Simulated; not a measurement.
Geometry (Å), basis def2-SVP:
```xyz
5

C     -0.16649     0.77560     0.01114
O     -0.09159    -0.73335    -0.01013
H      0.83811    -1.00422    -0.01542
H      0.44817     1.09643     0.89009
H      0.44536     1.12096    -0.86046
```

Output of a run of the program:

```
Functional definition: PBE0
integrals: 0.01 GiB planned
475 factors; their error is unknown
mean field: 0.08 GiB planned
mean field evaluation 1: about -3122.1418 eV, gradient 2.5e1 eV
mean field evaluation 2: about -3121.6976 eV, gradient 3.0e1 eV
mean field evaluation 4: about -3123.5898 eV, gradient 1.1e0 eV
mean field evaluation 8: about -3123.5944 eV, gradient 1.4e-2 eV
mean field -3123.59436407 eV, -114.7899756313 hartree, gradient 5.3e-5 eV, S^2 0.000000; 0 other end points of the search recorded, 0 dependent functions left out
reference -3123.59438229 eV, -114.7899763007 hartree; 9, 9 occupied and 34, 34 virtual orbitals, 475 factors
Total energy: -3123.59438229 eV, -114.7899763007 hartree
```

Question: Write an input that produces this run.

Answer: One answer among several that fit: 
Input:
```yaml
crystal:
  periodic: [false, false, false]
  atoms:
    - {symbol: C, position_ang: [-0.16649132, 0.77560483, 0.01113563]}
    - {symbol: O, position_ang: [-0.09158675, -0.73334912, -0.01012874]}
    - {symbol: H, position_ang: [0.83810554, -1.00422090, -0.01541851]}
    - {symbol: H, position_ang: [0.44817495, 1.09642783, 0.89008978]}
    - {symbol: H, position_ang: [0.44536144, 1.12095706, -0.86045513]}
basis:
  gaussian:
    orbitals: def2-SVP
hamiltonian:
  xc: {name: PBE0}
total_charge: -1
```
